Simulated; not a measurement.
# V3Os: from a trial structure to a relaxed crystal

The calculation used DFT PBE, scalar-relativistic, plane waves, PAW. Cutoff 420 eV, Γ-centred k mesh, Gaussian smearing, no spin polarisation in the final step.

V3Os was placed on the ReO3 structure type (Pm-3m, No. 221), with Os in place of Re, V in place of O, at a guessed volume.

```
CELL_PARAMETERS angstrom
3.91233 0.00000 0.00000
0.00000 3.91233 0.00000
0.00000 0.00000 3.91233
ATOMIC_POSITIONS crystal
V 0.50000 0.00000 0.00000
V 0.00000 0.50000 0.00000
V 0.00000 0.00000 0.50000
Os 0.00000 0.00000 0.00000
```

Cell and atoms relax at zero pressure; the relaxation can't lower the symmetry of the start. After a coarse first stage the cell is made exact in the group found at 0.06 Å.

The zero of energy is the elements' standard structures at the same level; no fitted shifts are applied.

(1) Which crystal results?

(2) What are its volume, energy, density and gap?

## Answers

(1) It keeps Pm-3m (No. 221). The result has the ReO3 structure. Conventional cell: a = 4.618 Å. V has 2 Os at 2.31 Å; Os is coordinated by 6 V at 2.31 Å.

```xyz
4
Lattice="4.6177 0.0000 0.0000 0.0000 4.6177 0.0000 0.0000 0.0000 4.6177" Properties=species:S:1:pos:R:3 pbc="T T T"
V     2.3089    0.0000    0.0000
V     0.0000    2.3089    0.0000
V     0.0000    0.0000    2.3089
Os    0.0000    0.0000    0.0000
```

(2) The volume per atom is 24.62 Å³, the density is 5.79 g/cm³ and the energy over the elements is 1.74 eV/atom. The gap on the 10×10×10 mesh is 0 eV (a metal).

The final run used a 10×10×10 mesh on its 4-atom cell and 0.10 eV smearing. For metals, differences of a few meV/atom aren't resolved. Spin–orbit coupling is left out. A structure relaxed within its symmetry needn't be a true minimum.

Cost: 3 runs of about 1.2 core-minutes in all, on Arm Neoverse V1 (shared hosts).